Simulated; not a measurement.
**What a trial cell of CaTi₃ relaxes into**

Computed with DFT PBE, scalar-relativistic, plane waves, PAW. Cutoff 420 eV, Γ-centred k mesh, Gaussian smearing, no spin polarisation in the final step.

The start puts CaTi₃ on the sites of a reported Cu3Pd cell (P4/mmm, No. 123), with Ca in place of Pd, Ti in place of Cu, at a guessed volume.

```yaml
crystal:
  lattice:
    - [4.10865, 0.00000, 0.00000]
    - [0.00000, 4.10865, 0.00000]
    - [0.00000, 0.00000, 4.06641]
  atoms:
    - { symbol: Ca, position: [0.00000, 0.00000, 0.00000] }
    - { symbol: Ti, position: [0.00000, 0.50000, 0.50000] }
    - { symbol: Ti, position: [0.50000, 0.00000, 0.50000] }
    - { symbol: Ti, position: [0.50000, 0.50000, 0.00000] }
```

Cell and atoms relax at zero pressure; the relaxation can't lower the symmetry of the start. After a coarse first stage the cell is made exact in the group found at 0.06 Å.

The zero of energy is the elements' standard structures at the same level; no fitted shifts are applied.

Question: Which crystal results?

Answer: It ends in Pm-3m (No. 221). The result has the Cu3Au (L1_2) structure. Conventional cell: a = 4.355 Å. Around Ca lie 12 Ti at 3.08 Å; Ti has 4 Ca at 3.08 Å and 8 Ti at 3.08 Å.

```cif
data_structure
_symmetry_space_group_name_H-M 'Pm-3m'
_symmetry_Int_Tables_number 221
_cell_length_a 4.3551
_cell_length_b 4.3551
_cell_length_c 4.3551
_cell_angle_alpha 90.000
_cell_angle_beta 90.000
_cell_angle_gamma 90.000
_cell_volume 82.60
loop_
_atom_site_label
_atom_site_type_symbol
_atom_site_symmetry_multiplicity
_atom_site_Wyckoff_symbol
_atom_site_fract_x
_atom_site_fract_y
_atom_site_fract_z
_atom_site_occupancy
Ca1 Ca 1 a 0.00000 0.00000 0.00000 1
Ti1 Ti 3 c 0.00000 0.50000 0.50000 1
```

Question: What are its volume, energy, density and gap?

Answer: The volume per atom is 20.65 Å³. The density is 3.69 g/cm³ and the energy over the elements is 0.54 eV/atom. The gap on the 10×10×10 mesh is 0 eV (a metal).

The final run used a 10×10×10 mesh on its 4-atom cell and 0.10 eV smearing. For metals, differences of a few meV/atom aren't resolved. Symmetry constrained the relaxation, so the result can be a saddle point.

Cost: 3 runs of about 0.31 core-minutes in all, on Intel Xeon 6975P-C (Granite Rapids) (shared hosts).